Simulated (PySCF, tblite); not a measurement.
# C4H10O: protonation, NMR shifts, part 3 of 3

tblite 0.8.0 and PySCF 2.14.0. Atoms count from 0. The steps go on from the part before.

## Step 14: NMR shifts (C4H11O+): GIAO PBE0/pcSseg-1

What the job is given:

```
{"job": {"kind": "nmr", "xc": "PBE0", "basis": "pcSseg-1", "pop": false}, "charge": 1, "multiplicity": 1}
C      2.177466    -0.263645     0.240449
C      0.771258     0.050207    -0.262880
C     -0.128817     0.358596     0.900211
O     -1.478690     0.808922     0.421507
C     -2.356233    -0.145339    -0.256790
H      2.186858    -1.134501     0.912837
H      2.832401    -0.495587    -0.609696
H      2.618168     0.590780     0.775245
H      0.792237     0.917002    -0.942588
H      0.387044    -0.812288    -0.830358
H      0.224758     1.219374     1.483520
H     -0.306501    -0.500998     1.564640
H     -2.539204    -1.004818     0.401455
H     -1.845843    -0.438369    -1.178810
H     -3.278975     0.397160    -0.490131
H     -1.951450     1.312986     1.107110
```

With the program's defaults for keys left out, this is: GIAO PBE0/pcSseg-1 NMR shielding, non-relativistic, gas phase.

The log of the run:

```text
coarse grid: 12256 points
cycle   1  E = -233.5898455179  dE =  5.639e-01  |g| = 3.656e-01  |ddm| = 3.136e+00
cycle   2  E = -233.5960081262  dE = -6.163e-03  |g| = 3.357e-01  |ddm| = 6.569e-01
cycle   3  E = -233.6221176495  dE = -2.611e-02  |g| = 5.312e-02  |ddm| = 2.769e-01
cycle   4  E = -233.6227430401  dE = -6.254e-04  |g| = 9.493e-03  |ddm| = 3.677e-02
cycle   5  E = -233.6227526457  dE = -9.606e-06  |g| = 6.781e-03  |ddm| = 9.576e-03
cycle   6  E = -233.6227604980  dE = -7.852e-06  |g| = 7.040e-04  |ddm| = 3.758e-03
final grid: 115136 points
cycle   7  E = -233.6636618061  dE = -2.694e-05  |g| = 1.224e-02  |ddm| = 2.256e-02
cycle   8  E = -233.6636376986  dE =  2.411e-05  |g| = 1.697e-02  |ddm| = 1.591e-02
cycle   9  E = -233.6636919186  dE = -5.422e-05  |g| = 1.422e-03  |ddm| = 9.033e-03
cycle  10  E = -233.6636923428  dE = -4.243e-07  |g| = 1.258e-04  |ddm| = 9.718e-04
cycle  11  E = -233.6636923456  dE = -2.764e-09  |g| = 4.633e-05  |ddm| = 1.228e-04
cycle  12  E = -233.6636923461  dE = -4.658e-10  |g| = 1.458e-05  |ddm| = 4.156e-05
converged SCF energy = -233.6636923461

GIAO shielding tensors (ppm)
atom      isotropic    diamagn.    paramagn.     s11        s22        s33       span
  0 C      176.551     245.027     -68.476    168.373    173.227    188.052     19.679
  1 C      162.877     250.598     -87.721    145.331    167.906    175.393     30.062
  2 C       90.331     253.422    -163.091     35.882     72.008    163.104    127.222
  3 O      291.650     396.167    -104.517    241.174    271.296    362.480    121.306
  4 C      117.925     247.631    -129.706     75.650     93.903    184.223    108.572
  5 H       30.206      28.207       1.999     25.438     28.065     37.113     11.675
  6 H       29.225      26.819       2.406     24.543     26.304     36.827     12.284
  7 H       30.114      27.806       2.307     25.325     27.910     37.106     11.780
  8 H       29.221      31.261      -2.039     24.386     28.510     34.768     10.382
  9 H       29.122      32.464      -3.341     23.968     29.578     33.821      9.853
 10 H       26.491      31.184      -4.693     21.878     27.232     30.364      8.486
 11 H       26.721      32.194      -5.473     22.215     27.816     30.131      7.916
 12 H       27.171      28.053      -0.882     23.901     24.579     33.033      9.132
 13 H       26.511      29.180      -2.668     22.393     25.565     31.575      9.182
 14 H       26.591      25.879       0.712     22.962     24.067     32.745      9.783
 15 H       26.878      29.902      -3.024     15.574     23.647     41.413     25.838
```

Wall time 8.5 s (1 thread of Arm Neoverse V2, shared host); peak memory 0.75 GiB.

Shifts follow as δ = σ(reference) − σ, with reference shieldings (ppm) from runs at the same level and on the same kind of geometry: ¹H TMS 31.27, ¹³C TMS 184.4, ¹⁷O H2O 334.6. The references are single molecules in the gas phase, so shifts against H2O, NH3, PH3, H3PO4 or CFCl3 are not on the usual liquid scales and can be off by tens of ppm. Atoms listed in one row are averaged.

| atoms | environment | σ (ppm) | δ (ppm) |
| --- | --- | --- | --- |
| C2 | carbon bonded to C, O, 2 H | 90.3 | 94.1 |
| C4 | carbon bonded to O, 3 H | 117.9 | 66.5 |
| C1 | carbon bonded to 2 C, 2 H | 162.9 | 21.5 |
| C0 | carbon bonded to C, 3 H | 176.6 | 7.9 |
| H10, H11 | hydrogen on a carbon bonded to C, O | 26.61 | 4.66 |
| H12, H13, H14 | hydrogen on a carbon bonded to O | 26.76 | 4.51 |
| H15 | hydrogen on an oxygen bonded to 2 C | 26.88 | 4.39 |
| H8, H9 | hydrogen on a carbon bonded to 2 C | 29.17 | 2.10 |
| H5, H6, H7 | hydrogen on a carbon bonded to C | 29.85 | 1.42 |
| O3 | oxygen bonded to 2 C, H | 291.6 | 42.9 |

## Step 15: Spectra of the species

What the job is given:

```
{"job": {"kind": "pa", "geom": {"xc": "PBE0", "basis": "def2-SVP", "d3": "d3bj", "grid": 1}, "hess": 1, "level": {"xc": "wB97X", "basis": "def2-TZVP", "d3": "d3bj"}, "spectra": true}, "charge": 0, "multiplicity": 1}
C      2.147888    -0.245732     0.244004
C      0.780663     0.125338    -0.307041
C     -0.220175     0.438292     0.796840
O     -1.465118     0.881697     0.337088
C     -2.282111    -0.113665    -0.194138
H      2.091148    -1.130401     0.898742
H      2.859320    -0.477315    -0.562099
H      2.577553     0.575770     0.839553
H      0.853951     1.008579    -0.963298
H      0.400457    -0.696975    -0.936012
H      0.177986     1.248737     1.429591
H     -0.343220    -0.450226     1.452976
H     -2.440058    -0.944008     0.523605
H     -1.884523    -0.548573    -1.131120
H     -3.258275     0.339059    -0.418683
```

The log of the run:

```text
nmr CCCOC +0: GIAO PBE0/pcSseg-1 NMR shielding, non-relativistic, gas phase
nmr CCC[OH+]C +1: GIAO PBE0/pcSseg-1 NMR shielding, non-relativistic, gas phase
```

Run time: 16 s. Hardware: 1 thread of Arm Neoverse V2, shared host; peak memory 0.75 GiB.

This step only lists the spectra that were run on the species above.

## Step 16: Single point (C₄H₁₀O): B97-2/aug-cc-pVDZ

Geometry: PBE0-D3(BJ)/def2-SVP.

The job, as its differences from that of step 15:

```diff
@@ -1,2 +1,2 @@
-{"job": {"kind": "pa", "geom": {"xc": "PBE0", "basis": "def2-SVP", "d3": "d3bj", "grid": 1}, "hess": 1, "level": {"xc": "wB97X", "basis": "def2-TZVP", "d3": "d3bj"}, "spectra": true}, "charge": 0, "multiplicity": 1}
+{"job": {"kind": "sp", "xc": "B97-2", "basis": "aug-cc-pVDZ", "grid": 2}, "charge": 0, "multiplicity": 1}
 C      2.147888    -0.245732     0.244004
```

The log of the run:

```text
coarse grid: 11632 points
cycle   1  E = -233.5247946561  dE =  3.257e-01  |g| = 5.579e-01  |ddm| = 8.106e+00
cycle   2  E = -233.4498769676  dE =  7.492e-02  |g| = 8.359e-01  |ddm| = 2.303e+00
cycle   3  E = -233.5910373475  dE = -1.412e-01  |g| = 8.680e-02  |ddm| = 1.453e+00
cycle   4  E = -233.5923875174  dE = -1.350e-03  |g| = 3.328e-02  |ddm| = 1.861e-01
cycle   5  E = -233.5926588913  dE = -2.714e-04  |g| = 4.585e-03  |ddm| = 7.356e-02
cycle   6  E = -233.5926634773  dE = -4.586e-06  |g| = 1.177e-03  |ddm| = 1.117e-02
final grid: 109760 points
cycle   7  E = -233.5993503910  dE = -4.334e-05  |g| = 5.212e-03  |ddm| = 2.317e-01
cycle   8  E = -233.5993440631  dE =  6.328e-06  |g| = 7.803e-03  |ddm| = 2.496e-02
cycle   9  E = -233.5993561890  dE = -1.213e-05  |g| = 5.862e-04  |ddm| = 1.065e-02
cycle  10  E = -233.5993562638  dE = -7.482e-08  |g| = 1.851e-04  |ddm| = 1.353e-03
cycle  11  E = -233.5993562717  dE = -7.875e-09  |g| = 3.410e-05  |ddm| = 5.112e-04
converged SCF energy = -233.5993562717
```

Run time: 7 s. Hardware: 1 thread of Arm Neoverse V2, shared host; peak memory 0.63 GiB.

## Step 17: Single point (C₄H₁₁O+): B97-2/aug-cc-pVDZ

Geometry: PBE0-D3(BJ)/def2-SVP.

What the job is given:

```
{"job": {"kind": "sp", "xc": "B97-2", "basis": "aug-cc-pVDZ", "grid": 2}, "charge": 1, "multiplicity": 1}
C      2.177466    -0.263645     0.240449
C      0.771258     0.050207    -0.262880
C     -0.128817     0.358596     0.900211
O     -1.478690     0.808922     0.421507
C     -2.356233    -0.145339    -0.256790
H      2.186858    -1.134501     0.912837
H      2.832401    -0.495587    -0.609696
H      2.618168     0.590780     0.775245
H      0.792237     0.917002    -0.942588
H      0.387044    -0.812288    -0.830358
H      0.224758     1.219374     1.483520
H     -0.306501    -0.500998     1.564640
H     -2.539204    -1.004818     0.401455
H     -1.845843    -0.438369    -1.178810
H     -3.278975     0.397160    -0.490131
H     -1.951450     1.312986     1.107110
```

The log of the run:

```text
coarse grid: 12256 points
cycle   1  E = -233.8815346491  dE =  5.447e-01  |g| = 3.716e-01  |ddm| = 8.643e+00
cycle   2  E = -233.8842498229  dE = -2.715e-03  |g| = 3.637e-01  |ddm| = 1.563e+00
cycle   3  E = -233.9160220343  dE = -3.177e-02  |g| = 5.210e-02  |ddm| = 7.272e-01
cycle   4  E = -233.9166286563  dE = -6.066e-04  |g| = 1.365e-02  |ddm| = 1.092e-01
cycle   5  E = -233.9166575992  dE = -2.894e-05  |g| = 7.483e-03  |ddm| = 2.676e-02
cycle   6  E = -233.9166680900  dE = -1.049e-05  |g| = 7.155e-04  |ddm| = 1.128e-02
cycle   7  E = -233.9166682030  dE = -1.131e-07  |g| = 1.408e-04  |ddm| = 1.586e-03
final grid: 115136 points
cycle   8  E = -233.9238175635  dE = -4.945e-05  |g| = 5.620e-03  |ddm| = 2.482e-01
cycle   9  E = -233.9238128324  dE =  4.731e-06  |g| = 7.611e-03  |ddm| = 2.839e-02
cycle  10  E = -233.9238247511  dE = -1.192e-05  |g| = 8.055e-04  |ddm| = 1.152e-02
cycle  11  E = -233.9238248846  dE = -1.336e-07  |g| = 1.779e-04  |ddm| = 1.587e-03
cycle  12  E = -233.9238248910  dE = -6.392e-09  |g| = 4.094e-05  |ddm| = 4.885e-04
converged SCF energy = -233.9238248910
```

Wall time 8.1 s (1 thread of Arm Neoverse V2, shared host); peak memory 0.64 GiB.

## Step 18: Protonation: B97-2/aug-cc-pVDZ

This step combines the energies above: geometries from PBE0-D3(BJ)/def2-SVP, zero-point and thermal terms from PBE0-D3(BJ)/def2-SVP.

What the job is given:

```
{"job": {"kind": "pa", "geom": {"xc": "PBE0", "basis": "def2-SVP", "d3": "d3bj", "grid": 1}, "hess": 1, "level": {"xc": "B97-2", "basis": "aug-cc-pVDZ"}}, "charge": 0, "multiplicity": 1}
C      2.147888    -0.245732     0.244004
C      0.780663     0.125338    -0.307041
C     -0.220175     0.438292     0.796840
O     -1.465118     0.881697     0.337088
C     -2.282111    -0.113665    -0.194138
H      2.091148    -1.130401     0.898742
H      2.859320    -0.477315    -0.562099
H      2.577553     0.575770     0.839553
H      0.853951     1.008579    -0.963298
H      0.400457    -0.696975    -0.936012
H      0.177986     1.248737     1.429591
H     -0.343220    -0.450226     1.452976
H     -2.440058    -0.944008     0.523605
H     -1.884523    -0.548573    -1.131120
H     -3.258275     0.339059    -0.418683
```

Output (the driver's rows laid out field by field):

```text
protonation site by site, B97-2/aug-cc-pVDZ // PBE0-D3(BJ)/def2-SVP

row 1
  formula                 C4H11O
  charge                  1
  multiplicity            1
  smiles                  CCC[OH+]C
  kept                    yes
  pieces                  1
  point_group             C1
  atom                    3
  element                 O
  electronic              851.89
  enthalpy                822.14
  free_energy             792.08
  share_gas               1.0
```

Run time: 15 s. Hardware: 1 thread of Arm Neoverse V2, shared host; peak memory 0.64 GiB.

Energy given off on adding a proton (kJ/mol, gas phase, 298 K for the thermal columns):

| site | product | electronic | enthalpy | free energy |
| --- | --- | --- | --- | --- |
| O3 | CCC[OH+]C | 851.9 | 822.1 | 792.1 |

## Step 19: What came out

This closing draws on all 3 parts.

| quantity | value |
| --- | --- |
| strongest single infrared mode (GFN2-xTB) | 2848 cm⁻¹, 69 km/mol |
| zero-point energy (GFN2-xTB) | 84.1 kcal/mol |
| point group | C1 |
| rotational constants (main isotopes) | 14.08, 2.40, 2.26 GHz |
| proton affinity (−ΔH), O3 (wB97X-D3(BJ)/def2-TZVP) | 822.5 kJ/mol |
| ¹³C shifts against TMS (PBE0/pcSseg-1) | 75.8, 57.1, 21.7, 10.9 ppm |
| ¹H shifts against TMS (PBE0/pcSseg-1, means over atoms taken as alike) | 3.24, 3.20, 1.43, 0.80 ppm |
| ¹⁷O shifts against H2O (PBE0/pcSseg-1) | 22.4 ppm |
| proton affinity (−ΔH), O3 (B97-2/aug-cc-pVDZ) | 822.1 kJ/mol |

**Reading.** No mode is imaginary among the 39: a minimum at this level. The strongest single mode, at 2848 cm⁻¹, moves mainly H11. Unscaled tight-binding wavenumbers are off by several per cent, some by more. Its intensities can rank the bands wrongly. Over 4 steps the energy fell by 0.037 eV; of the close pairs, C0–H7 changed most, 1.088 to 1.102 Å (PBE0/def2-SVP). The proton affinity (−ΔH) at O3 is 822.5 kJ/mol at wB97X-D3(BJ)/def2-TZVP; zero-point and thermal terms move it by -29.8 kJ/mol from the electronic value. C2 (sp3 CH2 bonded to O) lies farthest downfield among carbon, at 75.8 ppm; deshielded by the electronegative neighbour. H12, H13, H14 (mean) (hydrogen on a methyl carbon bonded to O) lies farthest downfield among hydrogen, at 3.24 ppm; its carbon carries O, an electronegative neighbour.
